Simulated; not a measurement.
Input (B97M-V/def2-TZVPD):

Input:
```yaml
crystal:
  periodic: [false, false, false]
  atoms:
    - {symbol: C, position_ang: [0.68557570, 0.01996936, -0.04302839]}
    - {symbol: O, position_ang: [-0.67114813, -0.11794294, 0.00291587]}
    - {symbol: H, position_ang: [-1.09096757, 0.74480543, -0.08162056]}
    - {symbol: H, position_ang: [1.12524882, 0.98016746, 0.19378078]}
    - {symbol: H, position_ang: [1.22144963, -0.90124554, 0.12268310]}
basis:
  gaussian:
    orbitals: def2-TZVPD
hamiltonian:
  xc: {name: B97M-V}
magnetization: {spin_polarized: true, initial_magnetization: 1}
output: {forces: true}
```

Output:

```
Functional definition: B97M-V
integrals: 0.02 GiB planned
511 factors; their error is unknown
mean field: 0.37 GiB planned
mean field evaluation 1: about -3127.6345 eV, gradient 3.1e1 eV
mean field evaluation 2: about -3122.5602 eV, gradient 4.8e1 eV
mean field evaluation 4: about -3131.5295 eV, gradient 2.6e0 eV
mean field evaluation 8: about -3131.5422 eV, gradient 3.4e-2 eV
mean field evaluation 16: about -3131.5422 eV, gradient 1.4e-5 eV
mean field -3131.54221237 eV, -115.0820536689 hartree, gradient 1.9e-5 eV, S^2 0.754596; 0 other end points of the search recorded, 0 dependent functions left out
the calculation of the forces begins
reference -3131.54226765 eV, -115.0820557007 hartree; 9, 8 occupied and 95, 96 virtual orbitals, 511 factors
Total energy: -3131.54226765 eV, -115.0820557007 hartree
Atom 0 at     0.685576     0.019969    -0.043028 Å, force    -0.047713     0.055368     0.049364 eV/Å
Atom 1 at    -0.671148    -0.117943     0.002916 Å, force     0.060821     0.103029    -0.012420 eV/Å
Atom 2 at    -1.090968     0.744805    -0.081621 Å, force     0.160611    -0.156327     0.015931 eV/Å
Atom 3 at     1.125249     0.980167     0.193781 Å, force    -0.062189    -0.147911    -0.032987 eV/Å
Atom 4 at     1.221450    -0.901246     0.122683 Å, force    -0.111530     0.145841    -0.019888 eV/Å
Dipole moment:    -0.027989     0.292646     0.047532 e Å
```

It need not be the lowest isomer of its formula.
